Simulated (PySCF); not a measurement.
# Levels along the 3-electron series

One electron added to the closed shell 1s2: EOM-EA-CCSD calculated with PySCF 2.14, two-component X2C-1e with screened spin-orbit coupling, each ion in its own even-tempered basis, nothing frozen, the virtual space cut to natural spinors and corrected at second order; no Breit or QED terms. Binding energy of 2s1/2 and energies of the other levels above it, in eV.

```csv
ion,2s1/2 binding,2p1/2 − 2s1/2,2p3/2 − 2s1/2,NIST ionisation energy
Li,5.387,1.849,1.850,5.392
Si(11+),523.47,23.736,24.879,523.41 (t)
Cr(21+),1721.6,43.878,55.911,1721.2 (t)
Se(31+),3638.1,65.329,118.45,3636.5 (t)
Rh(42+),6627.6,91.369,266.42,6623.3 (t)
Cs(52+),10217.7,118.40,532.68,10208.78 ± 0.05 (t)
Tb(62+),14737.2,149.84,1008.7,14721.02 ± 0.1 (t)
Re(72+),20324.5,186.71,1815.5,20297.4 ± 0.21 (t)
Rn(83+),27947.8,233.41,3303.2,27903.1 ± 0.5 (t)
Fm(97+),40560.7,287.40,6724.4,40482.2 ± 1.1 (t)
Ds(107+),52344.4,255.25,10949.1,n/a
```

Each ion has its own basis, which adds noise of up to about 0.1 % of the binding energies along the series.

The 2p interval goes from 0.0001356 to 10690 eV, as Z to the power 5.05; a hydrogen-like ion gives 4, and the power is higher where the screened charge Z − σ still grows faster than Z or where Zα is large.

NIST values marked (s) are semi-empirical, (t) theoretical.
